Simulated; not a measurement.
# BFH3P: the cost of one run

Program: an electronic-structure code, driven from Python. Level of theory: MP2/def2-SVP. These are calculated values, not measurements.

### 1 Starting point

Bond lengths: F1–B2 1.444 Å, B2–P3 1.928 Å, B2–H4 1.181 Å, P3–H5 1.453 Å, P3–H6 1.453 Å. Angles: F1–B2–P3 120.0°, F1–B2–H4 120.0°, P3–B2–H4 120.0°, B2–P3–H5 93.7°, B2–P3–H6 93.7°, H5–P3–H6 95.0°.

The script holds or builds the structure itself.

### 2 The code

The input, run_field.py:

```python
'''Dipole of BFH3P in the field of point charges.'''

import warnings

import dft as az
import numpy as np

config = {
    'basis': 'def2-SVP',
    'method': 'MP2',
}

warnings.simplefilter('ignore', az.DeckWarning)

geometry_ang = [
    ('F', (1.9333, -0.7225, -0.5949)),
    ('B', (0.8261, -0.0491, 0.0424)),
    ('P', (-0.9772, -0.383, -0.5539)),
    ('H', (1.0253, 0.706, 0.9286)),
    ('H', (-1.32, 1.0274, -0.6141)),
    ('H', (-1.4875, -0.5788, 0.792)),
]
bfh3p = az.Crystal.molecule()
for symbol, xyz in geometry_ang:
    bfh3p = bfh3p.atom(symbol, xyz)

calculation = (
    bfh3p.calculation()
    .basis(gaussian=config['basis'])
    .correlation(config['method'])
    .forces()
)
# charges +q and -q at -R and +R make a nearly even field 2 k q / R^2 at the centre
centre = np.mean([site.position_ang for site in bfh3p.cartesian_sites], axis=0)
field = 2 * 14.399645 * 4.0 / 40.0 ** 2


def dipole(axis, sign):
    arm = 40.0 * np.eye(3)[axis]
    pair = [{'charge': sign * 4.0, 'position_ang': (centre - arm).tolist()}, {'charge': -sign * 4.0, 'position_ang': (centre + arm).tolist()}]
    deck = calculation.input().set(az.key.basis.gaussian.point_charges, pair)
    return np.array(az.Session.from_dict(deck).plan().execute().report['charge_distribution']['dipole_moment_e_ang'])


print(f'field {field:.4f} V/A')
alpha = np.array([(dipole(axis, 1) - dipole(axis, -1)) / (2 * field) * 14.399645 for axis in range(3)])
print('polarisability tensor (A^3)')
print(np.array2string(alpha, precision=3, suppress_small=True))
print(f'mean {np.trace(alpha) / 3:.3f} A^3 = {np.trace(alpha) / 3 / 0.14818471:.2f} bohr^3')
```

### 3 The calls as engine input

The engine receives this input (first run):

```yaml
crystal:
  periodic: [false, false, false]
  atoms:
    - { symbol: F, position_ang: [1.9333, -0.7225, -0.5949] }
    - { symbol: B, position_ang: [0.8261, -0.0491, 0.0424] }
    - { symbol: P, position_ang: [-0.9772, -0.383, -0.5539] }
    - { symbol: H, position_ang: [1.0253, 0.706, 0.9286] }
    - { symbol: H, position_ang: [-1.32, 1.0274, -0.6141] }
    - { symbol: H, position_ang: [-1.4875, -0.5788, 0.792] }
basis:
  gaussian:
    orbitals: def2-SVP
    point_charges:
      - { charge: 4.0, position_ang: [-40.0, 0.0, 1.666666666670184e-05] }
      - { charge: -4.0, position_ang: [40.0, 0.0, 1.666666666670184e-05] }
correlation:
  method: mp2
output:
  forces: true
```

### 4 Running it

The run is started by

```
> python run_field.py
```

**Question.** How long does this script take on 1 thread of Arm Neoverse V1, shared host, and how much memory does it need?

About 5.2 s, with a peak of 0.18 GiB.
